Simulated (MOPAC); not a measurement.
# Two attempts at CH3NO (SMILES N=CO)

Wanted: the charge distribution of CH3NO, MNDOD.

The results are computed with MOPAC 23.2.5.

## 1. The molecule

CH3NO: 6 atoms, total charge 0, spin state singlet. SMILES: `N=CO`. The coordinates come from a GFN2-xTB relaxation. This is one conformer, not always the lowest.

Bond lengths: N1–C2 1.255 Å, C2–O3 1.326 Å, N1–H4 1.012 Å, C2–H5 1.096 Å, O3–H6 0.970 Å. Angles: N1–C2–O3 121.1°, N1–C2–H5 128.2°, O3–C2–H5 110.7°, C2–N1–H4 115.9°, C2–O3–H6 108.4°.

## 2. First attempt

The input, calc.mop:

```
DISP LOCALIZE MULT=1 PI 1SCF ITRY=69 MNDOD THREADS=1 AUX(PRECISION=6)
job CH3NO
N=CO
N     0.000000  0    0.000000  0    0.000000  0   0   0   0
C     1.254598  1    0.000000  0    0.000000  0   1   0   0
O     1.326375  1  121.106560  1    0.000000  0   2   1   0
H     1.012226  1  115.944750  1 -179.986520  1   1   2   3
H     1.096378  1  128.206900  1    0.023010  1   2   1   4
H     0.970362  1  108.358270  1 -179.999810  1   3   2   5
```

Launch:

```
$ mopac calc.mop
```

calc.out:

```text
MOPAC v23.2.5
MNDOD CALCULATION RESULTS

 *  MNDOD      - The MNDOD Hamiltonian to be used
 *  1SCF       - DO 1 SCF AND THEN STOP
 *  THREADS=1  - MULTI-THREADING NOT USED
 *  ITRY=      - DO A MAXIMUM OF    69 ITERATIONS FOR SCF
 *  AUX        - OUTPUT AUXILIARY INFORMATION
 *  DISP       - PRINT DISPERSION AND HYDROGEN BOND ENERGIES
 *  LOCALIZE   - LOCALIZED ORBITALS TO BE PRINTED
 *  PI         - BONDS MATRIX, SPLIT INTO SIGMA-PI-DELL COMPONENTS, TO BE PRINTED

          UNRECOGNIZED KEY-WORDS: (MULT=1)

          IF THESE ARE DEBUG KEYWORDS, ADD THE KEYWORD "DEBUG".
 *
 *  Errors detected in keywords.  Job stopped here to avoid wasting time.
 *

 *                                                                            *
 *     Error and normal termination messages reported in this calculation     *
 *                                                                            *
 * UNRECOGNIZED KEY-WORDS: (MULT=1)                                           *
 * IF THESE ARE DEBUG KEYWORDS, ADD THE KEYWORD "DEBUG".                      *
 * JOB ENDED NORMALLY                                                         *
 *                                                                            *

 TOTAL JOB TIME:             0.00 SECONDS

 == MOPAC DONE ==
```

Wall time 0.02 s (1 thread of Intel Xeon Platinum 8488C (Sapphire Rapids), shared host).

## 3. What went wrong

The program refused the input.

The telling line is `UNRECOGNIZED KEY-WORDS:`. The fault: the input text is malformed or holds a word that the program doesn't know.

## 4. Try two

The input, input.mop:

```
MNDOD LOCALIZE DISP 1SCF PI AUX(PRECISION=6) THREADS=1
CH3NO properties

N     -0.967950    -0.299550    -0.116980
C      0.217470     0.096440    -0.226470
O      0.997700     0.226210     0.838270
H     -1.492730    -0.370190    -0.979660
H      0.757430     0.376240    -1.138720
H      0.488080    -0.029150     1.623560
```

Launch:

```
$ mopac input.mop
```

input.out:

```text
MOPAC v23.2.5
MNDOD CALCULATION RESULTS
[...]
           Empirical Formula: C H3 N O  =     6 atoms
      MOLECULAR POINT GROUP   :   Cs
[...]
     SCF FIELD WAS ACHIEVED
[...]
                              SUM =        -31.97293 KCAL/MOL = FINAL HEAT OF FORMATION
          TOTAL ENERGY            =       -699.71159 EV
          ELECTRONIC ENERGY       =      -1628.66753 EV
          CORE-CORE REPULSION     =        928.95594 EV
          COSMO AREA              =         75.47 SQUARE ANGSTROMS
          COSMO VOLUME            =         56.79 CUBIC ANGSTROMS
          IONIZATION POTENTIAL    =         11.116096 EV
          HOMO LUMO ENERGIES (EV) =        -11.116  1.377
          NO. OF FILLED LEVELS    =          9
          MOLECULAR WEIGHT        =         45.0408         POINT GROUP:  Cs
[...]
                             CARTESIAN COORDINATES
   1    N       -0.967950000    -0.299550000    -0.116980000
   2    C        0.217470000     0.096440000    -0.226470000
   3    O        0.997700000     0.226210000     0.838270000
   4    H       -1.492730000    -0.370190000    -0.979660000
   5    H        0.757430000     0.376240000    -1.138720000
   6    H        0.488080000    -0.029150000     1.623560000
           Empirical Formula: C H3 N O  =     6 atoms
      MOLECULAR POINT GROUP   :   Cs
[...]
              NET ATOMIC CHARGES AND DIPOLE CONTRIBUTIONS
  ATOM NO.   TYPE          CHARGE      No. of ELECS.   s-Pop       p-Pop
    1          N          -0.359282        5.3593     1.70545     3.65384
    2          C           0.195212        3.8048     1.21745     2.58734
    3          O          -0.244211        6.2442     1.81343     4.43078
    4          H           0.126663        0.8733     0.87334
    5          H           0.072265        0.9277     0.92774
    6          H           0.209354        0.7906     0.79065
 DIPOLE           X         Y         Z       TOTAL
 POINT-CHG.     0.550     0.218    -0.352     0.688
 HYBRID        -0.181     0.027    -0.746     0.768
 SUM            0.369     0.245    -1.098     1.184
[...]
 * JOB ENDED NORMALLY *
[...]
```

Run time: 0.04 s. Hardware: 1 thread of Intel Xeon Platinum 8488C (Sapphire Rapids), shared host.

Atomic charges (e):

```tsv
atom	program's own
N1	-0.359
C2	+0.195
O3	-0.244
H4	+0.127
H5	+0.072
H6	+0.209
```

## 5. Results

At MNDOD:

```
         quantity           value
     total energy    -25.71393 Eh
    dipole moment          1.18 D
      HOMO energy       -11.12 eV
      LUMO energy         1.38 eV
    HOMO–LUMO gap        12.49 eV
heat of formation  -32.0 kcal/mol
```
